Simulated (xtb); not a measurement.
xtb input:

```bash
xtb mol.xyz --gfn 2 --sp --chrg 1 --uhf 1
```
mol.xyz:
```
10

C      1.21013508    -0.36745904    -0.00201603
C      0.00594134     0.57336340    -0.00022751
N     -1.30565618    -0.07401790     0.00235316
H      2.15083117     0.18965263    -0.00390203
H      1.20276946    -1.01094548     0.88157958
H      1.19962331    -1.01161389    -0.88509263
H      0.05020044     1.22835584    -0.87435923
H      0.05331264     1.22901704     0.87324517
H     -1.40535207    -0.67057564     0.81648160
H     -1.40825028    -0.67119137    -0.81096339
```

Predict the final energy.

-10.23339 Eh (GFN2-xTB).
